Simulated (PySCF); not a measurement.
**BH⁻ under other conditions**

How does BH⁻ answer to another spin, charge, distance or environment?

Program: PySCF 2.14.0. Level of theory: method and basis as typed in the scripts. These are calculated values, not measurements.

## (1) The system as given

BH⁻: 2 atoms, charge -1, spin multiplicity 2.

Bond lengths: B1–H2 1.297 Å.

## (2) The base run

input.py

```python
from pyscf import gto, scf

mol = gto.M(
    atom='B 0 0 0; H 0 0 1.297',
    basis='jorge-dzp-dkh',
    charge=-1,
    spin=1,
    verbose=3,
)
mf = scf.UHF(mol)
mf = mf.sfx2c1e()
mf.kernel()
mf.analyze()
print('orbital energies (hartree):', [e[max(0, n-3):n+3].round(4) for e, n in zip(mf.mo_energy, mol.nelec)])
```

The run is started by

```console
> OMP_NUM_THREADS=1 python input.py
```

The log of this run is left out.

Base result: E(SCF) = -25.100609 Eh, ⟨S²⟩ = 0.760.

The bond length is a typed value, not an optimised one. The dipole of an ion depends on the origin.

## (3) Lengths in bohr

Run 1 changes length unit: angstrom → bohr; bond length: 1.297 Å → 1.297 bohr.

Changes to input.py since step 2:

```diff
@@ -7,2 +7,3 @@
     spin=1,
+    unit='bohr',
     verbose=3,
```

The run is started by

```console
> OMP_NUM_THREADS=1 python input.py
```

The log of the run:

```text
converged SCF energy = -24.7436388090452  <S^2> = 0.76026592  2S+1 = 2.0102397
**** MO energy ****
                             alpha | beta                alpha | beta
MO #1   energy= -7.330243471441    | -7.32173110085319  occ= 1 | 1
MO #2   energy= -0.497426427259581 | -0.453757006893227 occ= 1 | 1
MO #3   energy= -0.047408645213082 | -0.00334814413621309 occ= 1 | 1
MO #4   energy= 0.0149609349008362 | 0.330292976250586  occ= 1 | 0
MO #5   energy= 0.314340042969327  | 0.366213588481932  occ= 0 | 0
MO #6   energy= 0.435865624675561  | 0.449614038534099  occ= 0 | 0
MO #7   energy= 0.593690881509616  | 0.602750804872036  occ= 0 | 0
MO #8   energy= 0.621245136232609  | 0.697662026587363  occ= 0 | 0
MO #9   energy= 0.686454093554477  | 0.735559026022093  occ= 0 | 0
MO #10  energy= 0.841243190856371  | 0.865628412157001  occ= 0 | 0
MO #11  energy= 1.28294327914262   | 1.3090254409176    occ= 0 | 0
MO #12  energy= 1.30260859025327   | 1.34469119696331   occ= 0 | 0
MO #13  energy= 1.31082628429647   | 1.34654103585388   occ= 0 | 0
MO #14  energy= 1.31466683868789   | 1.37652566118054   occ= 0 | 0
MO #15  energy= 1.34018408367383   | 1.3915535745886    occ= 0 | 0
MO #16  energy= 2.326639117383     | 2.33416827159256   occ= 0 | 0
MO #17  energy= 2.75228564385973   | 2.75525061281096   occ= 0 | 0
MO #18  energy= 2.75897824986124   | 2.7817126417246    occ= 0 | 0
MO #19  energy= 3.96942538706927   | 3.97310516732474   occ= 0 | 0
MO #20  energy= 14.0901047590717   | 14.0966954740728   occ= 0 | 0

To work with the spin densities directly, `use mulliken_meta_spin()` only printing them here.

 ** Mulliken spin pop alpha/beta on meta-lowdin orthogonal AOs **
 ** Mulliken Spin Density (per atom)  **
spin density of  0 B =      1.02629
spin density of  1 H =     -0.02629
 ** Mulliken pop alpha/beta on meta-lowdin orthogonal AOs **
 ** Mulliken atomic charges   ( Nelec_alpha | Nelec_beta ) **
charge of  0B =     -0.84523  (     3.43576      2.40947 )
charge of  1H =     -0.15477  (     0.56424      0.59053 )
Dipole moment(X, Y, Z, Debye):  0.00000, -0.00000,  3.21929
orbital energies (hartree): [array([-0.4974, -0.0474,  0.015 ,  0.3143,  0.4359,  0.5937]), array([-7.3217e+00, -4.5380e-01, -3.3000e-03,  3.3030e-01,  3.6620e-01,
        4.4960e-01])]
```

It took 1.6 s on 1 thread of Arm Neoverse N1, shared host.

The length unit (bohr) was meant as a poor choice, so the numbers below may not describe BH⁻ as the base run means it. This run: E(SCF) = -24.743639 Eh, ⟨S²⟩ = 0.760.

## (4) Charge +0 (triplet)

Run 2 changes charge: -1 → 0; spin (2S): 1 → 2.

Changes to input.py since step 2:

```diff
@@ -5,4 +5,4 @@
     basis='jorge-dzp-dkh',
-    charge=-1,
-    spin=1,
+    charge=0,
+    spin=2,
     verbose=3,
```

The run is started by

```console
> OMP_NUM_THREADS=1 python input.py
```

The log of the run:

```text
converged SCF energy = -25.1145014928019  <S^2> = 2.0023025  2S+1 = 3.0015346
**** MO energy ****
                             alpha | beta                alpha | beta
MO #1   energy= -7.68645127250999  | -7.6462209260692   occ= 1 | 1
MO #2   energy= -0.668199469095491 | -0.552285128611267 occ= 1 | 1
MO #3   energy= -0.44573378949085  | 0.0508769388703794 occ= 1 | 0
MO #4   energy= -0.324906122913646 | 0.0870562535296813 occ= 1 | 0
MO #5   energy= 0.0360405970477249 | 0.124321296727114  occ= 0 | 0
MO #6   energy= 0.205061203449036  | 0.244157920788281  occ= 0 | 0
MO #7   energy= 0.320917959363602  | 0.36838048159488   occ= 0 | 0
MO #8   energy= 0.329978253871988  | 0.435755722776959  occ= 0 | 0
MO #9   energy= 0.394868451775157  | 0.478335207425063  occ= 0 | 0
MO #10  energy= 0.465873191938854  | 0.586412133291956  occ= 0 | 0
MO #11  energy= 0.732566276547372  | 0.790781193695912  occ= 0 | 0
MO #12  energy= 0.919585268412998  | 1.00341375170311   occ= 0 | 0
MO #13  energy= 0.943288999900405  | 1.04050981271557   occ= 0 | 0
MO #14  energy= 0.977402741984532  | 1.07208723494768   occ= 0 | 0
MO #15  energy= 0.979074953263172  | 1.07300421295448   occ= 0 | 0
MO #16  energy= 1.3540384367419    | 1.4214911779079    occ= 0 | 0
MO #17  energy= 1.9453330211174    | 1.96832691806768   occ= 0 | 0
MO #18  energy= 1.94801887620304   | 1.98326164669563   occ= 0 | 0
MO #19  energy= 2.51011477454078   | 2.53392129614431   occ= 0 | 0
MO #20  energy= 13.2396633566916   | 13.2808987663336   occ= 0 | 0

To work with the spin densities directly, `use mulliken_meta_spin()` only printing them here.

 ** Mulliken spin pop alpha/beta on meta-lowdin orthogonal AOs **
 ** Mulliken Spin Density (per atom)  **
spin density of  0 B =      1.94424
spin density of  1 H =      0.05576
 ** Mulliken pop alpha/beta on meta-lowdin orthogonal AOs **
 ** Mulliken atomic charges   ( Nelec_alpha | Nelec_beta ) **
charge of  0B =     -0.03308  (     3.48866      1.54442 )
charge of  1H =      0.03308  (     0.51134      0.45558 )
Dipole moment(X, Y, Z, Debye): -0.00000, -0.00000,  0.04449
orbital energies (hartree): [array([-0.6682, -0.4457, -0.3249,  0.036 ,  0.2051,  0.3209]), array([-7.6462, -0.5523,  0.0509,  0.0871,  0.1243])]
```

Wall time 1.6 s (1 thread of Arm Neoverse N1, shared host).

Result: E(SCF) = -25.114501 Eh (-0.3780 eV from the base), ⟨S²⟩ = 2.002, μ = 0.04 D.

## (5) Bond 1.336 Å

Run 3 changes bond length: 1.297 Å → 1.336 Å.

Changes to input.py since step 2:

```diff
@@ -3,3 +3,3 @@
 mol = gto.M(
-    atom='B 0 0 0; H 0 0 1.297',
+    atom='B 0 0 0; H 0 0 1.336',
     basis='jorge-dzp-dkh',
```

The run is started by

```console
> OMP_NUM_THREADS=1 python input.py
```

The log of the run:

```text
converged SCF energy = -25.1001627863222  <S^2> = 0.75975647  2S+1 = 2.0097328
**** MO energy ****
                             alpha | beta                alpha | beta
MO #1   energy= -7.36422139684678  | -7.35446783085369  occ= 1 | 1
MO #2   energy= -0.351573153155352 | -0.300894202785459 occ= 1 | 1
MO #3   energy= -0.0668801111943829 | -0.0365340270822347 occ= 1 | 1
MO #4   energy= 0.000724466591378814 | 0.318212114850811  occ= 1 | 0
MO #5   energy= 0.302644683439761  | 0.354747437458421  occ= 0 | 0
MO #6   energy= 0.440945277216191  | 0.454148380410999  occ= 0 | 0
MO #7   energy= 0.586855518927958  | 0.597133745923367  occ= 0 | 0
MO #8   energy= 0.613054359578301  | 0.690290625438545  occ= 0 | 0
MO #9   energy= 0.678265217559819  | 0.728621515334083  occ= 0 | 0
MO #10  energy= 0.782551399198072  | 0.807044722974123  occ= 0 | 0
MO #11  energy= 1.00618969672945   | 1.01971087427743   occ= 0 | 0
MO #12  energy= 1.25099967964987   | 1.27643111331166   occ= 0 | 0
MO #13  energy= 1.2718920835817    | 1.30926018453612   occ= 0 | 0
MO #14  energy= 1.29260090364518   | 1.35538554257264   occ= 0 | 0
MO #15  energy= 1.29375760162139   | 1.35579822419367   occ= 0 | 0
MO #16  energy= 1.6577399054526    | 1.67258330520009   occ= 0 | 0
MO #17  energy= 2.2185230732299    | 2.21796066832079   occ= 0 | 0
MO #18  energy= 2.22145687375914   | 2.23202195269934   occ= 0 | 0
MO #19  energy= 2.75962334398686   | 2.76185401333231   occ= 0 | 0
MO #20  energy= 13.5455073358161   | 13.5541069143659   occ= 0 | 0

To work with the spin densities directly, `use mulliken_meta_spin()` only printing them here.

 ** Mulliken spin pop alpha/beta on meta-lowdin orthogonal AOs **
 ** Mulliken Spin Density (per atom)  **
spin density of  0 B =      1.02319
spin density of  1 H =     -0.02319
 ** Mulliken pop alpha/beta on meta-lowdin orthogonal AOs **
 ** Mulliken atomic charges   ( Nelec_alpha | Nelec_beta ) **
charge of  0B =     -0.85507  (     3.43913      2.41594 )
charge of  1H =     -0.14493  (     0.56087      0.58406 )
Dipole moment(X, Y, Z, Debye):  0.00000, -0.00000,  0.89755
orbital energies (hartree): [array([-0.3516, -0.0669,  0.0007,  0.3026,  0.4409,  0.5869]), array([-7.3545, -0.3009, -0.0365,  0.3182,  0.3547,  0.4541])]
```

Run time: 1.4 s. Hardware: 1 thread of Arm Neoverse N1, shared host.

Outcome: E(SCF) = -25.100163 Eh (+0.0121 eV from the base), ⟨S²⟩ = 0.760.

## (6) Sextet

Run 4 changes spin (2S): 1 → 5.

Changes to input.py since step 2:

```diff
@@ -6,3 +6,3 @@
     charge=-1,
-    spin=1,
+    spin=5,
     verbose=3,
```

The run is started by

```console
> OMP_NUM_THREADS=1 python input.py
```

The log of the run:

```text
converged SCF energy = -24.7843869770657  <S^2> = 8.750003  2S+1 = 6.000001
**** MO energy ****
                             alpha | beta                alpha | beta
MO #1   energy= -7.39752998372555  | -7.32028261354195  occ= 1 | 1
MO #2   energy= -0.580322790800224 | 0.180547830104453  occ= 1 | 0
MO #3   energy= -0.23951085008613  | 0.35439581536688   occ= 1 | 0
MO #4   energy= -0.0896591008955799 | 0.376502799733385  occ= 1 | 0
MO #5   energy= -0.0896591008937255 | 0.376502799737583  occ= 1 | 0
MO #6   energy= 0.126454613659005  | 0.506396655493921  occ= 1 | 0
MO #7   energy= 0.474130700830614  | 0.653854229856721  occ= 0 | 0
MO #8   energy= 0.549409224148033  | 0.757987486268947  occ= 0 | 0
MO #9   energy= 0.549409224151286  | 0.757987486271571  occ= 0 | 0
MO #10  energy= 0.694239579594992  | 0.87319058018303   occ= 0 | 0
MO #11  energy= 0.856089008688071  | 1.08884514006415   occ= 0 | 0
MO #12  energy= 1.13195274037125   | 1.31904103143568   occ= 0 | 0
MO #13  energy= 1.13195274039581   | 1.31904103146067   occ= 0 | 0
MO #14  energy= 1.19729042627356   | 1.3823777746797    occ= 0 | 0
MO #15  energy= 1.19729042627893   | 1.38237777468508   occ= 0 | 0
MO #16  energy= 1.52755981754344   | 1.70557199916059   occ= 0 | 0
MO #17  energy= 2.07416170894407   | 2.20674879148653   occ= 0 | 0
MO #18  energy= 2.07416170894702   | 2.20674879148958   occ= 0 | 0
MO #19  energy= 2.63904302285065   | 2.77347716345258   occ= 0 | 0
MO #20  energy= 13.5256892402295   | 13.602293276288    occ= 0 | 0

To work with the spin densities directly, `use mulliken_meta_spin()` only printing them here.

 ** Mulliken spin pop alpha/beta on meta-lowdin orthogonal AOs **
 ** Mulliken Spin Density (per atom)  **
spin density of  0 B =      3.85128
spin density of  1 H =      1.14872
 ** Mulliken pop alpha/beta on meta-lowdin orthogonal AOs **
 ** Mulliken atomic charges   ( Nelec_alpha | Nelec_beta ) **
charge of  0B =     -0.85126  (     4.85127      0.99999 )
charge of  1H =     -0.14874  (     1.14873      0.00001 )
Dipole moment(X, Y, Z, Debye): -0.00000, -0.00000,  0.78677
orbital energies (hartree): [array([-0.0897, -0.0897,  0.1265,  0.4741,  0.5494,  0.5494]), array([-7.3203,  0.1805,  0.3544,  0.3765])]
```

It took 1.6 s on 1 thread of Arm Neoverse N1, shared host.

Result: E(SCF) = -24.784387 Eh (+8.6048 eV from the base), ⟨S²⟩ = 8.750.

This is not the lowest spin state: the same input with spin=1 ends 8.60 eV lower.

## (7) Comparison

```tsv
run	E(SCF) (hartree)	from base (eV)	gap, α spin (eV)	SCF dipole (D)
base	-25.100609	0	8.19	n/a
lengths in bohr (poor choice)	-24.743639	not comparable	8.14	n/a
charge +0 (triplet)	-25.114501	-0.3780	9.82	0.04
bond 1.336 Å	-25.100163	+0.0121	8.22	n/a
sextet	-24.784387	+8.6048	9.46	n/a
```

In words: The highest filled level of this anion is positive: the basis lacks diffuse functions or the electron is not bound, so these numbers hang on the basis. The largest comparable shift of the SCF energy, +8.605 eV, comes with the run “sextet”. At the SCF level, going to the triplet with one electron fewer costs -0.38 eV at fixed geometry, which need not be the lowest ionisation. The sextet solution found lies 8.60 eV above the base doublet at this geometry and level. Rows marked «poor choice» come from settings spoiled on purpose.
